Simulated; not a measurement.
Input file:

```yaml
crystal:
  periodic: [false, false, false]
  atoms:
    - {symbol: Al, position_ang: [0.000000, 0.000000, 0.000000]}
    - {symbol: O, position_ang: [0.000000, 0.000000, 1.459000]}
basis:
  gaussian: {orbitals: "6-31G*"}
magnetization: {spin_polarized: false, initial_magnetization: 3}
correlation: {method: sc_nevpt2, electrons: all, active_space: {window: {electrons: 9, orbitals: 6}}}
output: {forces: true}
```

```sh
$ dft run in.yaml --threads 1 --pin off --events-out ev --progress --plain --max-ram 2393MiB
```

The program prints:

```
291 factors; integrals over basis functions are off by at most 9.3e-4 eV
mean field evaluation 1: about -8613.3706 eV, gradient 1.5e1 eV
mean field evaluation 2: about -8613.3960 eV, gradient 1.5e1 eV
mean field evaluation 4: about -8614.4723 eV, gradient 2.4e0 eV
mean field evaluation 8: about -8614.5056 eV, gradient 1.2e-1 eV
mean field evaluation 16: about -8614.5590 eV, gradient 4.3e-1 eV
mean field evaluation 32: about -8614.4915 eV, gradient 1.2e0 eV
mean field evaluation 64: about -8613.6184 eV, gradient 6.8e0 eV
mean field evaluation 96: about -8614.5057 eV, gradient 2.1e-6 eV
mean field evaluation 128: about -8614.7716 eV, gradient 7.2e-1 eV
mean field evaluation 160: about -8613.7830 eV, gradient 3.5e-3 eV
mean field evaluation 192: about -8614.4094 eV, gradient 6.2e0 eV
mean field evaluation 224: about -8614.8244 eV, gradient 1.0e-6 eV
mean field -8614.82439787 eV, -316.5889572841 hartree, gradient 7.7e-7 eV, S^2 3.750000; 16 other end points of the search recorded, 0 dependent functions left out
reference -8614.82439787 eV, -316.5889572841 hartree; 12, 9 occupied and 22, 25 virtual orbitals, 291 factors
state -8614.82568528 eV, -316.5890045955 hartree
state -8614.82568528 eV, -316.5890045955 hartree; corrected -8618.75134364 eV, -316.7332698791 hartree
the calculation of the forces begins
Error: an active orbital is full or empty, and SC-NEVPT2 has no forces then: leave it out of the active space
```

The run gave no result to rely on (stopped by an error).

Ran on 1 thread of Arm Neoverse V2, shared host: 0.87 s wall, 0.07 GiB peak host memory.
